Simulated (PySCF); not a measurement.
C2H6S, charge -1, doublet, at the geometry of the source list (a state made from the parent by changing its charge; the spin is typed, not shown lowest) (in this run its highest filled SCF level lies above zero, so its values depend strongly on the basis, on diffuse functions most of all). Base run: MP2/6-31G (PySCF).

Input for PySCF:
```python
from pyscf import gto, scf, mp

mol = gto.M(
    atom='''
C     1.28920000    0.41960000    0.22650000
S     0.02880000    0.52940000   -1.07260000
C    -1.28860000   -0.40750000   -0.25100000
H     1.53640000   -0.62310000    0.40600000
H     2.16240000    0.95180000   -0.13410000
H     0.91720000    0.88640000    1.13440000
H    -0.94620000   -1.41970000   -0.05390000
H    -2.13390000   -0.42670000   -0.92980000
H    -1.56550000    0.08980000    0.67460000
''',
    basis='6-31g',
    charge=-1,
    spin=1,
    verbose=4,
)

mf = scf.UHF(mol)
mf.kernel()

pt = mp.MP2(mf, frozen=7)
pt.kernel()
print('E(MP2) = %.10f' % pt.e_tot)
```

The base run was repeated with changes; each row names its change, and settings that it needs were set with it.

```tsv
change	basis functions	E (Eh)	MP2 correlation (Eh)	SCF-reference HOMO (eV)
base	43	-476.73754	-0.25011	4.18
basis = STO-3G	25	-471.17614	-0.11831	10.53
basis = pcseg-0	43	-476.06943	-0.25297	4.39
basis = 6-31+G*	70	-477.05197	-0.39732	2.13
basis = def2-SVP	76	-476.84222	-0.45007	4.23
basis = 6-31G**	76	-477.01018	-0.43522	3.73
basis = pcseg-1	76	-476.99956	-0.44535	3.48
basis = 6-311G**	98	-477.11146	-0.47078	3.36
basis = def2-SVPD	115	-476.94995	-0.46728	2.51
basis = 6-311++G**	116	-477.19672	-0.45630	1.11
basis = 6-311+G(2d,p)	125	-477.19864	-0.48733	2.03
basis = aug-pcseg-1	127	-477.12700	-0.45019	0.82
basis = aug-cc-pVDZ	127	-477.18769	-0.45884	0.94
```

Totals compare only among sets that treat the same electrons; sets with core potentials leave the core out.

Open shells are given as the SCF converged; they aren't shown to be the lowest states, and a large step between rows can be another state.
